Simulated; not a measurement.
Z-matrix (Å, degrees):
```
C
O 1 1.368
F 1 1.359 2 110.7
O 1 1.380 2 113.2 3 -117.0
H 1 1.095 2 106.9 3 117.6
H 2 0.966 1 107.6 3 63.9
H 4 0.962 1 107.9 2 -60.7
```

The species carries charge 0 and has multiplicity 1.

**Question.** List the CAM-B3LYP/def2-TZVPP orbital energies in eV. (Best estimate.)

**Answer.** Computed: Occupied: -673.67, -523.40, -523.36, -283.91, -35.85, -31.95, -30.42, -21.01, -18.60, -16.72, -16.64, -14.33, -13.40, -12.99, -12.20, -11.27, -10.62. Lowest empty: 1.63, 2.32, 3.39, 4.64, 5.48, 7.07, 8.22, 8.49.
